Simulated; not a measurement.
Isomers of C$_{6}$H$_{10}$, relaxed with PBE0-D4/def2-TZVP; electronic energies, one conformer each and not always the lowest. Functionals use def2-TZVPP; CBS adds triple-zeta CCSD(T) − MP2 to the MP2 limit of def2-TZVPP and def2-QZVPP.

**Question.** Order them by energy at frozen-core CCSD(T)/CBS, lowest first. (Estimate.)
A. `CC1CC=CC1`
B. `C1CC1C1CC1`
C. `C1=CCCCC1`
D. `CCC#CCC`
E. `C1C[C@@H]2C[C@@H]2C1`

**Answer.** C (0.0 kJ/mol), A (14.0 kJ/mol), E (41.3 kJ/mol), D (119.5 kJ/mol), B (145.8 kJ/mol).

**Question.** How do r2SCAN-D4, HF/CBS(def2), B3LYP, PBE-D4 place them (kJ/mol, against `C1=CCCCC1`)? (An estimate is asked.)

**Answer.** The calculation gave: 
| isomer | r2SCAN-D4 | HF/CBS(def2) | B3LYP | PBE-D4 |
| --- | --- | --- | --- | --- |
| `CCC#CCC` | 123.8 | 98.4 | 98.6 | 123.4 |
| `C1CC1C1CC1` | 130.8 | 148.1 | 138.8 | 128.5 |
| `C1C[C@@H]2C[C@@H]2C1` | 35.4 | 55.0 | 50.8 | 34.0 |
| `CC1CC=CC1` | 15.7 | 16.1 | 15.3 | 14.7 |

B3LYP here is the variant with VWN-RPA as its local correlation; programs differ in this.

Wall times of runs on species here (16 atoms): PBE0-D4/def2-TZVPP single point (5 runs), 1.6 to 14 s each; PBE0-D4/def2-TZVP vibrational analysis (5 runs), 90 s to 3.6 min each. They ran on one NVIDIA H100 GPU, with 2 threads of AMD EPYC 7R13. The hosts and some GPUs were shared with other jobs. The program was a development build.
